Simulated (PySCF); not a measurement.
Gas-phase reaction: 3 CH₃COOH = 2 HCOOH + 2 CH₃CHO (ethanal)

Computed with PySCF and rigid-rotor harmonic-oscillator thermochemistry at 1 bar. Table values come from the NASA 1993 polynomials. † marks an energy on the PBE0/def2-TZVP geometry and frequencies; other levels use their own. 6-31G* has spherical d functions here. All species are closed-shell singlets. B3LYP is the form with VWN-RPA correlation.

PBE/def2-TZVP† gives ΔH°(298 K) = 195.1 kJ.

### Question
What does B3LYP/6-31G* give, and where does the table lie?

### Answer
B3LYP/6-31G*: 182.2 kJ. Table: 207.2 kJ.
